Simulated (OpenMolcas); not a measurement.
# A workflow on C2H2 (acetylene)

We compute the energy (HF/STO-3G), then the energy (CASSCF(2,2)/STO-3G), then the energy (CASPT2(2,2)/STO-3G), then the energy (SC-NEVPT2(2,2)/STO-3G), then the energy (MRCI(2,2)/STO-3G) of C2H2 (acetylene). 

The results are computed with OpenMolcas 26.06.

### Step 1. The system as given

C2H2: 4 atoms, total charge 0, spin state singlet. SMILES: `C#C`. Geometry: relaxed at PBE0-D4/def2-TZVP.

Bond lengths: C1–C2 1.197 Å, C1–H3 1.065 Å, C2–H4 1.065 Å. Angles: C1–C2–H4 180.0°, C2–C1–H3 180.0°.

### Step 2. The energy at HF/STO-3G (run 1)

step1.input

```
&GATEWAY
 BASLIB
 $CurrDir
 COORD
 4
 angstrom
 C        0.155500      -0.542100       0.200400
 C       -0.155500       0.542100      -0.200400
 H        0.432200      -1.506500       0.556900
 H       -0.432200       1.506500      -0.556900
 BASIS
 STO-3G
 GROUP
 NoSym

&SEWARD

&SCF
 PRORBITALS
 1 1
```

The basis set STO-3G is read from a file made from the Basis Set Exchange's data (not shown).

Started as:

```bash
$ export MOLCAS_MEM=1860
$ pymolcas step1.input > step1.log
```

Output:

```text
--- Start Module: gateway ---
[...]
--- Stop Module: gateway /rc=_RC_ALL_IS_WELL_ ---
--- Start Module: seward ---
[...]
      Basis functions           12
--- Stop Module: seward /rc=_RC_ALL_IS_WELL_ ---
--- Start Module: scf ---
[...]
       Convergence after   7 Iterations
[...]
::    Total SCF energy                                -75.8539485334
[...]
      Total spin, S                                     0.0000000000
[...]
      Total electronic charge=   14.000000
      Total            charge=   -0.000000
[...]
      Dipole Moment (debye):
      Origin of the operator (angstrom)=   -0.0000    0.0000   -0.0000
                   X=  1.2000E-14               Y= -4.1555E-14               Z=  1.6937E-14           Total=  4.6451E-14
      Quadrupole Moment (debye*angstrom):
[...]
--- Stop Module: scf /rc=_RC_ALL_IS_WELL_ ---
[...]
```

It took 1.5 s on 1 thread of Arm Neoverse V1, shared host; peak memory 0.37 GiB.

### Step 3. A single-point energy at CASSCF(2,2)/STO-3G (run 2)

step2.inp

```
&GATEWAY
 BASLIB=$CurrDir
 COORD
 4
 angstrom
 C        0.155500      -0.542100       0.200400
 C       -0.155500       0.542100      -0.200400
 H        0.432200      -1.506500       0.556900
 H       -0.432200       1.506500      -0.556900
 BASIS=STO-3G
 GROUP=NoSym

&SEWARD

&RASSCF
 FILEORB=$CurrDir/step1.ScfOrb
 SPIN=1
 NACTEL=2 0 0
 INACTIVE=6
 RAS2=2
 ORBLISTING=Nothing
 ORBAPPEAR=Compact
```

The basis set STO-3G is read from a file made from the Basis Set Exchange's data (not shown).

Started as:

```bash
$ export MOLCAS_MEM=1860
$ pymolcas step2.inp > step2.log
```

Output:

```text
--- Start Module: gateway ---
[...]
--- Stop Module: gateway /rc=_RC_ALL_IS_WELL_ ---
--- Start Module: seward ---
[...]
      Basis functions           12
--- Stop Module: seward /rc=_RC_ALL_IS_WELL_ ---
--- Start Module: rasscf ---
[...]
      Number of active orbitals                  2
[...]
      Spin quantum number                      0.0
[...]
      Active orbitals                            2
[...]
      Number of CSFs                             3
[...]
      Number of root(s) required                 1
[...]
      Convergence after  4 iterations
[...]
      printout of CI-coefficients larger than  0.05 for root  1
      energy=     -75.885688
      conf/sym  11     Coeff  Weight
             1  20   0.98133 0.96301
             3  02  -0.19232 0.03699
      Natural orbitals and occupation numbers for root  1
      sym 1:   1.926023   0.073977
      ************************************************************************************************************************
      *                                                    Final results                                                     *
[...]
::    RASSCF root number  1 Total energy:    -75.88568808
[...]
      Total electronic charge=   14.000000
      Total            charge=   -0.000000
[...]
      Dipole Moment (debye):
      Origin of the operator (angstrom)=   -0.0000    0.0000   -0.0000
                   X=  4.1221E-14               Y= -1.4685E-13               Z=  5.5448E-14           Total=  1.6229E-13
      Quadrupole Moment (debye*angstrom):
[...]
--- Stop Module: rasscf /rc=_RC_ALL_IS_WELL_ ---
[...]
```

Wall time 1.5 s (1 thread of Arm Neoverse V1, shared host); peak memory 0.37 GiB.

### Step 4. The energy at CASPT2(2,2)/STO-3G (run 3)

step3.inp

```
* C2H2 CASPT2
>>> EXPORT MOLCAS_PRINT=2

&gateway
  baslib = $CurrDir
  coord
  4
  angstrom
  C        0.155500      -0.542100       0.200400
  C       -0.155500       0.542100      -0.200400
  H        0.432200      -1.506500       0.556900
  H       -0.432200       1.506500      -0.556900
  basis = STO-3G
  group = NoSym

&seward

&rasscf
  fileorb = $CurrDir/step2.RasOrb
  spin = 1
  nactel = 2 0 0
  inactive = 6
  ras2 = 2
  orblisting = Nothing
  orbappear = Compact

&caspt2
  imaginary = 0.1
  frozen = 2
```

The basis set STO-3G is read from a file made from the Basis Set Exchange's data (not shown).

Started as:

```bash
$ export MOLCAS_MEM=1860
$ pymolcas step3.inp > step3.log
```

Output:

```text
--- Start Module: gateway ---
[...]
--- Stop Module: gateway /rc=_RC_ALL_IS_WELL_ ---
[...]
      Basis functions           12
[...]
--- Start Module: rasscf ---
[...]
      Number of active orbitals                  2
[...]
      Spin quantum number                      0.0
[...]
      Active orbitals                            2
[...]
      Number of CSFs                             3
[...]
      Number of root(s) required                 1
[...]
      Convergence after  4 iterations
[...]
      printout of CI-coefficients larger than  0.05 for root  1
      energy=     -75.885688
      conf/sym  11     Coeff  Weight
             1  20   0.98133 0.96301
             3  02  -0.19232 0.03699
      Natural orbitals and occupation numbers for root  1
      sym 1:   1.926023   0.073977
      ************************************************************************************************************************
      *                                                    Final results                                                     *
[...]
::    RASSCF root number  1 Total energy:    -75.88568808
[...]
      Total electronic charge=   14.000000
      Total            charge=   -0.000000
[...]
      Dipole Moment (debye):
      Origin of the operator (angstrom)=   -0.0000    0.0000   -0.0000
                   X= -3.2748E-14               Y=  8.4708E-14               Z= -2.6561E-14           Total=  9.4622E-14
      Quadrupole Moment (debye*angstrom):
[...]
--- Stop Module: rasscf /rc=_RC_ALL_IS_WELL_ ---
--- Start Module: caspt2 ---
[...]
 ###    WARNING: User changed nr of frozen orbitals.                         ###
 ###############################################################################
[...]
      E2 (Variational):          -0.1100892478
      Total energy:             -75.9957773228
[...]
      Reference weight:           0.94977
[...]
::    CASPT2 Root  1     Total energy:    -75.99577732
[...]
--- Stop Module: caspt2 /rc=_RC_ALL_IS_WELL_ ---
[...]
```

It took 1.6 s on 1 thread of Arm Neoverse V1, shared host; peak memory 0.37 GiB.

### Step 5. The energy at SC-NEVPT2(2,2)/STO-3G (run 4)

step4.input

```
&gateway
baslib = $CurrDir
coord
4
angstrom
C        0.155500      -0.542100       0.200400
C       -0.155500       0.542100      -0.200400
H        0.432200      -1.506500       0.556900
H       -0.432200       1.506500      -0.556900
basis = STO-3G
group = NoSym
&seward
&rasscf
fileorb = $CurrDir/step2.RasOrb
spin = 1
nactel = 2 0 0
inactive = 6
ras2 = 2
orblisting = Nothing
orbappear = Compact
&caspt2
sc-nevpt2
frozen = 2
```

The basis set STO-3G is read from a file made from the Basis Set Exchange's data (not shown).

Started as:

```bash
$ export MOLCAS_MEM=1860
$ pymolcas step4.input > step4.log
```

Output:

```text
--- Start Module: gateway ---
[...]
--- Stop Module: gateway /rc=_RC_ALL_IS_WELL_ ---
[...]
      Basis functions           12
[...]
--- Start Module: rasscf ---
[...]
      Number of active orbitals                  2
[...]
      Spin quantum number                      0.0
[...]
      Active orbitals                            2
[...]
      Number of CSFs                             3
[...]
      Number of root(s) required                 1
[...]
      Convergence after  4 iterations
[...]
      printout of CI-coefficients larger than  0.05 for root  1
      energy=     -75.885688
      conf/sym  11     Coeff  Weight
             1  20   0.98133 0.96301
             3  02  -0.19232 0.03699
      Natural orbitals and occupation numbers for root  1
      sym 1:   1.926023   0.073977
      ************************************************************************************************************************
      *                                                    Final results                                                     *
[...]
::    RASSCF root number  1 Total energy:    -75.88568808
[...]
      Total electronic charge=   14.000000
      Total            charge=   -0.000000
[...]
      Dipole Moment (debye):
      Origin of the operator (angstrom)=   -0.0000    0.0000   -0.0000
                   X= -3.2748E-14               Y=  8.4708E-14               Z= -2.6561E-14           Total=  9.4622E-14
      Quadrupole Moment (debye*angstrom):
[...]
--- Stop Module: rasscf /rc=_RC_ALL_IS_WELL_ ---
--- Start Module: caspt2 ---
[...]
 ###    WARNING: User changed nr of frozen orbitals.                         ###
 ###############################################################################
[...]
      E2 (Variational):          -0.1165525863
[...]
      E2 (Variational):          -0.1163943591
      Total energy:             -76.0020824341
[...]
      Reference weight:           0.94263
[...]
::    SC-NEVPT2 Root  1     Total energy:    -76.00208243
[...]
--- Stop Module: caspt2 /rc=_RC_ALL_IS_WELL_ ---
[...]
```

Run time: 1.6 s. Hardware: 1 thread of Arm Neoverse V1, shared host; peak memory 0.37 GiB.

### Step 6. The energy at MRCI(2,2)/STO-3G (run 5)

step5.inp

```
* C2H2 MRCI

&gateway
 baslib
 $CurrDir
 coord
 4
 angstrom
 C        0.155500      -0.542100       0.200400
 C       -0.155500       0.542100      -0.200400
 H        0.432200      -1.506500       0.556900
 H       -0.432200       1.506500      -0.556900
 basis
 STO-3G
 group
 NoSym

&seward

&rasscf
 fileorb
 $CurrDir/step2.RasOrb
 spin
 1
 nactel
 2 0 0
 inactive
 6
 ras2
 2
 orblisting
 Nothing
 orbappear
 Compact

&motra
 lumorb
 frozen
 2

&guga
 electrons
 10
 spin
 1
 inactive
 4
 active
 2
 ciall
 1

&mrci
 sdci
```

The basis set STO-3G is read from a file made from the Basis Set Exchange's data (not shown).

Started as:

```bash
$ export MOLCAS_MEM=1860
$ pymolcas step5.inp > step5.log
```

Output:

```text
--- Start Module: gateway ---
[...]
--- Stop Module: gateway /rc=_RC_ALL_IS_WELL_ ---
[...]
      Basis functions           12
[...]
      Number of active orbitals                  2
[...]
      Spin quantum number                      0.0
[...]
      Active orbitals                            2
[...]
      Number of CSFs                             3
[...]
      Number of root(s) required                 1
[...]
      Convergence after  4 iterations
[...]
      printout of CI-coefficients larger than  0.05 for root  1
      energy=     -75.885688
      conf/sym  11     Coeff  Weight
             1  20   0.98133 0.96301
             3  02  -0.19232 0.03699
      Natural orbitals and occupation numbers for root  1
      sym 1:   1.926023   0.073977
      ************************************************************************************************************************
      *                                                    Final results                                                     *
[...]
::    RASSCF root number  1 Total energy:    -75.88568808
[...]
      Dipole Moment (debye):
      Origin of the operator (angstrom)=   -0.0000    0.0000   -0.0000
                   X= -3.2748E-14               Y=  8.4708E-14               Z= -2.6561E-14           Total=  9.4622E-14
      Quadrupole Moment (debye*angstrom):
[...]
      *** WARNING: Default frozen orbitals is overwritten by user input.
      *** Default values:   2
[...]
--- Start Module: guga ---
[...]
--- Stop Module: guga /rc=_RC_ALL_IS_WELL_ ---
--- Start Module: mrci ---
[...]
       (But an ACPF correction will be computed)
       USE THE DEFAULT ACPF G-VALUE GFAC=  0.20000000000000001
[...]
                      CI ENERGY:   -76.01629582
[...]
                ACPF CORRECTION:    -0.00848692
[...]
      Total electronic charge=   14.000000
      Total            charge=   -0.000000
[...]
     ACPF CORRECTION:     -0.00848692
[...]
  CI State   1     Total energy:    -76.01629582     QDav:     -0.01078384     QACPF:     -0.00848692
[...]
--- Stop Module: mrci /rc=_RC_ALL_IS_WELL_ ---
[...]
```

Wall time 1.7 s (1 thread of Arm Neoverse V1, shared host); peak memory 0.37 GiB.

### Step 7. What came out

```
                                                    quantity         value
                              run 1, HF/STO-3G: total energy  -75.85395 Eh
                             run 1, HF/STO-3G: dipole moment        0.00 D
                               run 1, HF/STO-3G: HOMO energy      -9.55 eV
                               run 1, HF/STO-3G: LUMO energy      10.84 eV
                             run 1, HF/STO-3G: HOMO–LUMO gap      20.39 eV
                     run 2, CASSCF(2,2)/STO-3G: total energy  -75.88569 Eh
   run 2, CASSCF(2,2)/STO-3G: dipole moment (CASSCF density)        0.00 D
                     run 3, CASPT2(2,2)/STO-3G: total energy  -75.99578 Eh
   run 3, CASPT2(2,2)/STO-3G: dipole moment (CASSCF density)        0.00 D
                  run 4, SC-NEVPT2(2,2)/STO-3G: total energy  -76.00208 Eh
run 4, SC-NEVPT2(2,2)/STO-3G: dipole moment (CASSCF density)        0.00 D
                       run 5, MRCI(2,2)/STO-3G: total energy  -76.01630 Eh
     run 5, MRCI(2,2)/STO-3G: dipole moment (CASSCF density)        0.00 D
```

In words: Mulliken charges (run 2, CASSCF(2,2)/STO-3G) run from -0.11 on C1 to +0.11 on H3. Mulliken charges (run 3, CASPT2(2,2)/STO-3G) of the CASSCF density run from -0.11 on C1 to +0.11 on H3. Mulliken charges (run 4, SC-NEVPT2(2,2)/STO-3G) of the CASSCF density run from -0.11 on C1 to +0.11 on H3. Mulliken charges (run 5, MRCI(2,2)/STO-3G) of the CASSCF density run from -0.11 on C1 to +0.11 on H3.
